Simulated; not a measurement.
Program: an electronic-structure code.

Input:

```yaml
crystal:
  periodic: [false, false, false]
  atoms:
    - { symbol: C, position_ang: [-0.835287, 0.695262, 0.005453] }
    - { symbol: S, position_ang: [0.802899, -0.005078, 0.583032] }
    - { symbol: O, position_ang: [0.746759, -1.518665, -0.322148] }
    - { symbol: H, position_ang: [-1.604871, 0.211311, 0.60506] }
    - { symbol: H, position_ang: [-0.940028, 0.463663, -1.055212] }
    - { symbol: H, position_ang: [-0.808312, 1.771029, 0.194032] }
    - { symbol: H, position_ang: [1.654876, 0.651584, -0.284943] }
    - { symbol: H, position_ang: [0.983964, -2.269107, 0.274726] }
total_charge: 1
basis:
  gaussian: { orbitals: "6-31G" }
hamiltonian:
  xc: pbe0
  dispersion: d4
neb:
  order_check: false
  images: 9
  f_tol: 0.03
  max_iterations: 8
  optimiser: lbfgs
  climbing: true
  final_atoms:
    - { symbol: C, position_ang: [-0.78589575, 0.75179056, -0.01327118] }
    - { symbol: S, position_ang: [0.96837228, 0.12284858, 0.17578924] }
    - { symbol: O, position_ang: [0.6020484, -1.6032463, 0.18001025] }
    - { symbol: H, position_ang: [-1.30113571, 0.0900652, -0.71055176] }
    - { symbol: H, position_ang: [-0.72180653, 1.77679039, -0.38600647] }
    - { symbol: H, position_ang: [-1.23156152, 0.72221954, 0.98009087] }
    - { symbol: H, position_ang: [1.37915655, 0.18305857, -1.14278891] }
    - { symbol: H, position_ang: [1.09082229, -2.04352755, 0.91672796] }
  initial_path:
    images:
      - { positions_ang: [[-0.835287, 0.695262, 0.005453], [0.802899, -0.005078, 0.583032], [0.746759, -1.518665, -0.322148], [-1.604871, 0.211311, 0.60506], [-0.940028, 0.463663, -1.055212], [-0.808312, 1.771029, 0.194032], [1.654876, 0.651584, -0.284943], [0.983964, -2.269107, 0.274726]] }
      - { positions_ang: [[-0.81705907, 0.69663107, 0.00327864], [0.82135895, 0.00581527, 0.53754414], [0.73287147, -1.51386464, -0.25536956], [-1.57586995, 0.14569177, 0.48406357], [-0.90124464, 0.60930165, -1.03930669], [-0.84888484, 1.69868791, 0.31045306], [1.61341424, 0.5988008, -0.39938375], [0.97541383, -2.24106483, 0.3587206]] }
      - { positions_ang: [[-0.79883114, 0.69800013, 0.00110427], [0.83981889, 0.01670854, 0.49205627], [0.71898395, -1.50906427, -0.18859113], [-1.54686891, 0.08007254, 0.36306715], [-0.86246128, 0.7549403, -1.02340138], [-0.88945768, 1.62634681, 0.42687412], [1.57195249, 0.5460176, -0.51382451], [0.96686367, -2.21302266, 0.4427152]] }
      - { positions_ang: [[-0.78060321, 0.6993692, -0.00107009], [0.85827884, 0.02760181, 0.44656841], [0.70509642, -1.50426391, -0.12181269], [-1.51786786, 0.01445332, 0.24207072], [-0.82367791, 0.90057895, -1.00749607], [-0.93003051, 1.55400572, 0.54329518], [1.53049073, 0.49323441, -0.62826526], [0.9583135, -2.18498049, 0.52670979]] }
      - { positions_ang: [[-0.76237528, 0.70073827, -0.00324445], [0.87673878, 0.03849508, 0.40108055], [0.6912089, -1.49946354, -0.05503426], [-1.48886681, -0.05116591, 0.1210743], [-0.78489455, 1.0462176, -0.99159076], [-0.97060335, 1.48166462, 0.65971624], [1.48902898, 0.44045121, -0.74270602], [0.94976334, -2.15693832, 0.61070439]] }
      - { positions_ang: [[-0.74414735, 0.70210733, -0.00541881], [0.89519873, 0.04938835, 0.35559268], [0.67732137, -1.49466318, 0.01174418], [-1.45986576, -0.11678514, 7.787e-05], [-0.74611119, 1.19185625, -0.97568544], [-1.01117619, 1.40932353, 0.7761373], [1.44756722, 0.38766801, -0.85714677], [0.94121317, -2.12889615, 0.69469899]] }
      - { positions_ang: [[-0.75249703, 0.71204398, -0.00698929], [0.90983344, 0.0640804, 0.31963199], [0.66226678, -1.5163798, 0.04539739], [-1.42811975, -0.07541507, -0.14204805], [-0.74125026, 1.30884308, -0.85774965], [-1.05525326, 1.27190273, 0.81692801], [1.43388509, 0.34674612, -0.9142752], [0.971135, -2.11182243, 0.73910478]] }
      - { positions_ang: [[-0.76084671, 0.72198062, -0.00855976], [0.92446815, 0.07877244, 0.28367131], [0.64721218, -1.53809643, 0.07905061], [-1.39637374, -0.034045, -0.28417398], [-0.73638933, 1.42582991, -0.73981385], [-1.09933032, 1.13448193, 0.85771873], [1.42020295, 0.30582424, -0.97140362], [1.00105682, -2.09474871, 0.78351058]] }
      - { positions_ang: [[-0.76919639, 0.73191727, -0.01013023], [0.93910286, 0.09346449, 0.24771062], [0.63215759, -1.55981305, 0.11270382], [-1.36462773, 0.00732506, -0.42629991], [-0.7315284, 1.54281673, -0.62187806], [-1.14340739, 0.99706114, 0.89850944], [1.40652082, 0.26490235, -1.02853205], [1.03097864, -2.07767499, 0.82791637]] }
      - { positions_ang: [[-0.77754607, 0.74185391, -0.01170071], [0.95373757, 0.10815653, 0.21174993], [0.61710299, -1.58152967, 0.14635704], [-1.33288172, 0.04869513, -0.56842583], [-0.72666746, 1.65980356, -0.50394226], [-1.18748445, 0.85964034, 0.93930015], [1.39283868, 0.22398046, -1.08566048], [1.06090047, -2.06060127, 0.87232216]] }
      - { positions_ang: [[-0.78589575, 0.75179056, -0.01327118], [0.96837228, 0.12284858, 0.17578924], [0.6020484, -1.6032463, 0.18001025], [-1.30113571, 0.0900652, -0.71055176], [-0.72180653, 1.77679039, -0.38600647], [-1.23156152, 0.72221954, 0.98009087], [1.37915655, 0.18305857, -1.14278891], [1.09082229, -2.04352755, 0.91672796]] }
  n_images: 5
```

Launched with:

```bash
$ dft run input.yaml --threads 1 --pin off --max-ram 2048MiB --backend cpu --events-out ev --progress --plain --runs-dir out
```

Task: Does this input run?

Result: The program refused the input.

```
Error: YAML parse error: error: line 47 column 3: unknown field `n_images`, expected one of images, spring, climbing, order_check, relax_end_points, f_tol, exx_force_gate, max_iterations, max_displacement, density_extrapolation, optimiser, initial_path, freeze_fraction, magnetization_jump, magnetization_bend, levels_near_fermi, parallel_images, constraints, final_atoms
  --> <input>:47:3
   |
45 |       - { positions_ang: [[-0.77754607, 0.74185391, -0.01170071], […
46 |       - { positions_ang: [[-0.78589575, 0.75179056, -0.01327118], […
47 |   n_images: 5
   |   ^ unknown field `n_images`, expected one of images, spring, climbing, order_check, relax_end_points, f_tol, exx_force_gate, max_iterations, max_displacement, density_extrapolation, optimiser, initial_path, freeze_fraction, magnetization_jump, magnetization_bend, levels_near_fermi, parallel_images, constraints, final_atoms
```

Run time: the PBE0-D4/6-31G path search behind this (8 atoms in its input) lasted 0.02 s of wall time on one thread of Arm Neoverse V2. The host was shared, and the program was a development build.
